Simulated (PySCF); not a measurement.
# H2O: NMR shifts at several levels of theory, part 2 of 2

PySCF 2.14.0. Atoms count from 0. Earlier steps stand in the parts before.

## Step 8: NMR shieldings: LC-wPBE/aug-pcSseg-1

Job settings and geometry (Å):

```
{"job": {"kind": "nmr", "xc": "LC-wPBE", "basis": "aug-pcSseg-1", "pop": false}, "charge": 0, "multiplicity": 1}
O      0.004291     0.378521    -0.002555
H     -0.768585    -0.189524    -0.011120
H      0.775774    -0.191535     0.001121
```

Method: GIAO LC-wPBE/aug-pcSseg-1 NMR shielding, non-relativistic, gas phase.

The program printed:

```text
coarse grid: 2328 points
cycle   1  E = -76.3053142818  dE = -8.423e-02  |g| = 5.996e-01  |ddm| = 1.390e+00
cycle   2  E = -76.3073587641  dE = -2.044e-03  |g| = 6.284e-01  |ddm| = 6.817e-01
cycle   3  E = -76.3700612690  dE = -6.270e-02  |g| = 2.769e-02  |ddm| = 3.128e-01
cycle   4  E = -76.3701956601  dE = -1.344e-04  |g| = 5.278e-03  |ddm| = 1.720e-02
cycle   5  E = -76.3702058784  dE = -1.022e-05  |g| = 8.027e-04  |ddm| = 6.586e-03
cycle   6  E = -76.3702062286  dE = -3.502e-07  |g| = 1.073e-04  |ddm| = 1.277e-03
final grid: 21952 points
cycle   7  E = -76.3878531248  dE = -9.834e-06  |g| = 9.225e-04  |ddm| = 5.558e-03
cycle   8  E = -76.3878533657  dE = -2.408e-07  |g| = 1.807e-04  |ddm| = 6.398e-04
cycle   9  E = -76.3878533854  dE = -1.977e-08  |g| = 6.898e-05  |ddm| = 2.360e-04
cycle  10  E = -76.3878533869  dE = -1.431e-09  |g| = 4.048e-05  |ddm| = 5.505e-05
cycle  11  E = -76.3878533873  dE = -4.260e-10  |g| = 6.195e-06  |ddm| = 4.092e-05
converged SCF energy = -76.3878533873

GIAO shielding tensors (ppm)
atom      isotropic    diamagn.    paramagn.     s11        s22        s33       span
  0 O      329.616     391.579     -61.963    301.038    319.331    368.479     67.440
  1 H       30.640      30.826      -0.185     23.346     24.792     43.783     20.436
  2 H       30.639      30.821      -0.181     23.345     24.791     43.781     20.435
```

Run time: 0.54 s. Hardware: 1 thread of Intel Xeon at 2.30GHz, shared host.

Key values: δ O0 0.0, H1 1.09 ppm (means over like atoms).

## Step 9: Shielding tensors: HSE06/aug-pcSseg-1

Job settings and geometry (Å):

```
{"job": {"kind": "nmr", "xc": "HSE06", "basis": "aug-pcSseg-1", "pop": false}, "charge": 0, "multiplicity": 1}
O      0.004291     0.378521    -0.002555
H     -0.768585    -0.189524    -0.011120
H      0.775774    -0.191535     0.001121
```

With the program's defaults for keys left out, this is: GIAO HSE06/aug-pcSseg-1 NMR shielding, non-relativistic, gas phase.

The program printed:

```text
coarse grid: 2328 points
cycle   1  E = -76.2585144464  dE =  7.991e-03  |g| = 6.621e-01  |ddm| = 1.444e+00
cycle   2  E = -76.1092073224  dE =  1.493e-01  |g| = 1.105e+00  |ddm| = 1.142e+00
cycle   3  E = -76.3370055637  dE = -2.278e-01  |g| = 3.752e-02  |ddm| = 7.486e-01
cycle   4  E = -76.3372892813  dE = -2.837e-04  |g| = 6.136e-03  |ddm| = 3.050e-02
cycle   5  E = -76.3372951301  dE = -5.849e-06  |g| = 1.014e-03  |ddm| = 3.061e-03
final grid: 21952 points
cycle   6  E = -76.3509966770  dE = -9.539e-06  |g| = 8.097e-04  |ddm| = 6.704e-03
cycle   7  E = -76.3509967545  dE = -7.743e-08  |g| = 2.977e-04  |ddm| = 4.587e-04
cycle   8  E = -76.3509967580  dE = -3.577e-09  |g| = 2.574e-04  |ddm| = 3.235e-04
cycle   9  E = -76.3509967691  dE = -1.107e-08  |g| = 3.010e-05  |ddm| = 1.633e-04
cycle  10  E = -76.3509967693  dE = -1.612e-10  |g| = 2.036e-06  |ddm| = 2.315e-05
converged SCF energy = -76.3509967693

GIAO shielding tensors (ppm)
atom      isotropic    diamagn.    paramagn.     s11        s22        s33       span
  0 O      324.841     391.492     -66.652    295.394    316.281    362.848     67.454
  1 H       30.738      30.701       0.038     23.494     24.989     43.733     20.239
  2 H       30.737      30.696       0.041     23.493     24.989     43.730     20.238
```

Run time: 0.58 s. Hardware: 1 thread of Intel Xeon at 2.30GHz, shared host.

In short: δ O0 0.0, H1 0.93 ppm (means over like atoms).

## Step 10: Shielding tensors: revPBE/aug-pcSseg-1

Job settings and geometry (Å):

```
{"job": {"kind": "nmr", "xc": "revPBE", "basis": "aug-pcSseg-1", "pop": false}, "charge": 0, "multiplicity": 1}
O      0.004291     0.378521    -0.002555
H     -0.768585    -0.189524    -0.011120
H      0.775774    -0.191535     0.001121
```

With the program's defaults for keys left out, this is: GIAO revPBE/aug-pcSseg-1 NMR shielding, non-relativistic, gas phase.

The program printed:

```text
coarse grid: 2328 points
cycle   1  E = -76.2849566043  dE =  5.319e-02  |g| = 7.409e-01  |ddm| = 1.477e+00
cycle   2  E = -75.8485710100  dE =  4.364e-01  |g| = 1.635e+00  |ddm| = 1.481e+00
cycle   3  E = -76.3835064209  dE = -5.349e-01  |g| = 6.081e-02  |ddm| = 1.078e+00
cycle   4  E = -76.3843685833  dE = -8.622e-04  |g| = 1.127e-02  |ddm| = 5.345e-02
cycle   5  E = -76.3843897816  dE = -2.120e-05  |g| = 2.593e-03  |ddm| = 6.762e-03
cycle   6  E = -76.3843911174  dE = -1.336e-06  |g| = 7.676e-05  |ddm| = 2.413e-03
final grid: 21952 points
cycle   7  E = -76.4051114596  dE = -9.251e-06  |g| = 6.458e-03  |ddm| = 1.436e-02
cycle   8  E = -76.4050913984  dE =  2.006e-05  |g| = 1.249e-02  |ddm| = 1.111e-02
cycle   9  E = -76.4051182517  dE = -2.685e-05  |g| = 3.618e-04  |ddm| = 7.746e-03
cycle  10  E = -76.4051182782  dE = -2.648e-08  |g| = 1.024e-05  |ddm| = 2.663e-04
cycle  11  E = -76.4051182782  dE = -1.916e-11  |g| = 2.726e-06  |ddm| = 7.846e-06
converged SCF energy = -76.4051182782

GIAO shielding tensors (ppm)
atom      isotropic    diamagn.    paramagn.     s11        s22        s33       span
  0 O      322.833     390.146     -67.313    291.636    316.911    359.951     68.315
  1 H       31.124      30.987       0.138     24.050     25.634     43.690     19.640
  2 H       31.123      30.982       0.142     24.049     25.633     43.688     19.639
```

Wall time 0.44 s (1 thread of Intel Xeon at 2.30GHz, shared host).

In short: δ O0 0.0, H1 0.60 ppm (means over like atoms).

## Step 11: Nuclear shieldings: OLYP/aug-pcSseg-1

Job settings and geometry (Å):

```
{"job": {"kind": "nmr", "xc": "OLYP", "basis": "aug-pcSseg-1", "pop": false}, "charge": 0, "multiplicity": 1}
O      0.004291     0.378521    -0.002555
H     -0.768585    -0.189524    -0.011120
H      0.775774    -0.191535     0.001121
```

Method: GIAO OLYP/aug-pcSseg-1 NMR shielding, non-relativistic, gas phase.

The program printed:

```text
coarse grid: 2328 points
cycle   1  E = -76.2828500934  dE =  5.307e-02  |g| = 7.438e-01  |ddm| = 1.501e+00
cycle   2  E = -75.7845542418  dE =  4.983e-01  |g| = 1.697e+00  |ddm| = 1.577e+00
cycle   3  E = -76.3844376969  dE = -5.999e-01  |g| = 5.675e-02  |ddm| = 1.139e+00
cycle   4  E = -76.3852474529  dE = -8.098e-04  |g| = 1.262e-02  |ddm| = 3.814e-02
cycle   5  E = -76.3852761156  dE = -2.866e-05  |g| = 2.755e-03  |ddm| = 1.336e-02
cycle   6  E = -76.3852776931  dE = -1.577e-06  |g| = 6.284e-05  |ddm| = 3.702e-03
final grid: 21952 points
cycle   7  E = -76.4067032230  dE = -4.651e-06  |g| = 1.039e-02  |ddm| = 2.361e-02
cycle   8  E = -76.4066478491  dE =  5.537e-05  |g| = 2.033e-02  |ddm| = 1.838e-02
cycle   9  E = -76.4067213252  dE = -7.348e-05  |g| = 4.369e-04  |ddm| = 1.316e-02
cycle  10  E = -76.4067213659  dE = -4.070e-08  |g| = 2.399e-05  |ddm| = 3.309e-04
cycle  11  E = -76.4067213660  dE = -1.174e-10  |g| = 2.119e-06  |ddm| = 1.637e-05
converged SCF energy = -76.4067213660

GIAO shielding tensors (ppm)
atom      isotropic    diamagn.    paramagn.     s11        s22        s33       span
  0 O      323.207     390.815     -67.608    292.120    318.148    359.354     67.234
  1 H       31.015      30.963       0.051     23.930     25.503     43.611     19.682
  2 H       31.013      30.958       0.055     23.929     25.502     43.609     19.681
```

Wall time 0.44 s (1 thread of Intel Xeon at 2.30GHz, shared host).

Key values: δ O0 0.0, H1 0.70 ppm (means over like atoms).

## Step 12: NMR shieldings: HCTH407/aug-pcSseg-1

Job settings and geometry (Å):

```
{"job": {"kind": "nmr", "xc": "HCTH407", "basis": "aug-pcSseg-1", "pop": false}, "charge": 0, "multiplicity": 1}
O      0.004291     0.378521    -0.002555
H     -0.768585    -0.189524    -0.011120
H      0.775774    -0.191535     0.001121
```

Method: GIAO HCTH407/aug-pcSseg-1 NMR shielding, non-relativistic, gas phase.

The program printed:

```text
coarse grid: 2328 points
cycle   1  E = -76.2913174177  dE =  5.851e-02  |g| = 7.794e-01  |ddm| = 1.494e+00
cycle   2  E = -75.8493256857  dE =  4.420e-01  |g| = 1.651e+00  |ddm| = 1.799e+00
cycle   3  E = -76.4013308822  dE = -5.520e-01  |g| = 6.006e-02  |ddm| = 1.358e+00
cycle   4  E = -76.4022560264  dE = -9.251e-04  |g| = 1.107e-02  |ddm| = 6.664e-02
cycle   5  E = -76.4022753853  dE = -1.936e-05  |g| = 2.945e-03  |ddm| = 1.102e-02
cycle   6  E = -76.4022770463  dE = -1.661e-06  |g| = 2.030e-04  |ddm| = 4.668e-03
final grid: 21952 points
cycle   7  E = -76.4203791781  dE = -1.321e-05  |g| = 2.471e-03  |ddm| = 2.203e-02
cycle   8  E = -76.4203768111  dE =  2.367e-06  |g| = 4.371e-03  |ddm| = 4.120e-03
cycle   9  E = -76.4203801230  dE = -3.312e-06  |g| = 2.763e-04  |ddm| = 3.176e-03
cycle  10  E = -76.4203801379  dE = -1.487e-08  |g| = 5.628e-06  |ddm| = 1.874e-04
cycle  11  E = -76.4203801379  dE = -5.969e-12  |g| = 1.027e-06  |ddm| = 7.181e-06
converged SCF energy = -76.4203801379

GIAO shielding tensors (ppm)
atom      isotropic    diamagn.    paramagn.     s11        s22        s33       span
  0 O      323.415     389.129     -65.714    292.669    317.146    360.429     67.760
  1 H       30.926      30.785       0.142     23.814     25.382     43.583     19.768
  2 H       30.925      30.780       0.145     23.814     25.382     43.581     19.767
```

It took 0.51 s on 1 thread of Intel Xeon at 2.30GHz, shared host.

Key values: δ O0 0.0, H1 0.72 ppm (means over like atoms).

## Step 13: NMR shieldings: wB97X/aug-pcSseg-1

Job settings and geometry (Å):

```
{"job": {"kind": "nmr", "xc": "wB97X", "basis": "aug-pcSseg-1", "pop": false}, "charge": 0, "multiplicity": 1}
O      0.004291     0.378521    -0.002555
H     -0.768585    -0.189524    -0.011120
H      0.775774    -0.191535     0.001121
```

Method: GIAO wB97X/aug-pcSseg-1 NMR shielding, non-relativistic, gas phase.

The program printed:

```text
coarse grid: 2328 points
cycle   1  E = -76.3268855103  dE = -7.711e-02  |g| = 5.910e-01  |ddm| = 1.386e+00
cycle   2  E = -76.3255315125  dE =  1.354e-03  |g| = 6.338e-01  |ddm| = 7.002e-01
cycle   3  E = -76.3908476032  dE = -6.532e-02  |g| = 2.634e-02  |ddm| = 3.218e-01
cycle   4  E = -76.3909752198  dE = -1.276e-04  |g| = 5.181e-03  |ddm| = 1.860e-02
cycle   5  E = -76.3909840542  dE = -8.834e-06  |g| = 7.738e-04  |ddm| = 7.127e-03
final grid: 21952 points
cycle   6  E = -76.4067163745  dE = -1.450e-05  |g| = 2.865e-03  |ddm| = 1.024e-02
cycle   7  E = -76.4067167558  dE = -3.813e-07  |g| = 2.964e-03  |ddm| = 3.673e-03
cycle   8  E = -76.4067181340  dE = -1.378e-06  |g| = 1.873e-04  |ddm| = 1.420e-03
cycle   9  E = -76.4067181636  dE = -2.960e-08  |g| = 3.256e-05  |ddm| = 5.183e-04
cycle  10  E = -76.4067181646  dE = -9.960e-10  |g| = 5.869e-06  |ddm| = 8.029e-05
converged SCF energy = -76.4067181646

GIAO shielding tensors (ppm)
atom      isotropic    diamagn.    paramagn.     s11        s22        s33       span
  0 O      327.513     390.111     -62.598    298.565    318.150    365.824     67.258
  1 H       30.718      30.787      -0.068     23.451     24.922     43.782     20.330
  2 H       30.717      30.782      -0.065     23.451     24.921     43.780     20.329
```

It took 0.4 s on 1 thread of Intel Xeon at 2.30GHz, shared host.

Key values: δ O0 0.0, H1 1.05 ppm (means over like atoms).

## Step 14: Run by run: NMR shifts

Isotropic shieldings (ppm), means over like atoms, with basis size and wall time:

| run | H1 | O0 | functions | time |
| --- | --- | --- | --- | --- |
| mPW1PW91/aug-pcSseg-1 | 30.75 | 324.2 | 44 | 0.37 s |
| WP04/aug-pcSseg-1 | 30.79 | 312.6 | 44 | 0.36 s |
| B97-2/aug-pcSseg-1 | 30.83 | 323.3 | 44 | 0.36 s |
| BHandHLYP/aug-pcSseg-1 | 30.51 | 323.7 | 44 | 0.36 s |
| CAM-B3LYP/aug-pcSseg-1 | 30.61 | 326.7 | 44 | 0.43 s |
| wB97X-D/aug-pcSseg-1 | 30.73 | 325.3 | 44 | 0.41 s |
| LC-wPBE/aug-pcSseg-1 | 30.64 | 329.6 | 44 | 0.54 s |
| HSE06/aug-pcSseg-1 | 30.74 | 324.8 | 44 | 0.58 s |
| revPBE/aug-pcSseg-1 | 31.12 | 322.8 | 44 | 0.44 s |
| OLYP/aug-pcSseg-1 | 31.01 | 323.2 | 44 | 0.44 s |
| HCTH407/aug-pcSseg-1 | 30.93 | 323.4 | 44 | 0.51 s |
| wB97X/aug-pcSseg-1 | 30.72 | 327.5 | 44 | 0.4 s |

## Step 15: Outcome

What follows sums up all 2 parts.

| quantity | value |
| --- | --- |
| 1H shifts against TMS (mPW1PW91/aug-pcSseg-1, means over atoms taken as alike) | 0.97 ppm |
| shieldings of O (mPW1PW91/aug-pcSseg-1) | O0 324.2 ppm |
| range of the shielding of O0 | 312.6 to 329.6 ppm |

**Reading.** Single values in the summary come from the first run of each kind that ended normally (mPW1PW91/aug-pcSseg-1), which need not be the best level. At mPW1PW91/aug-pcSseg-1: The widest tensor belongs to O0: span 68 ppm, with a paramagnetic part of -69 ppm. Across the 12 runs the shielding of O0 moves most, between 312.6 (WP04/aug-pcSseg-1) and 329.6 ppm (LC-wPBE/aug-pcSseg-1).
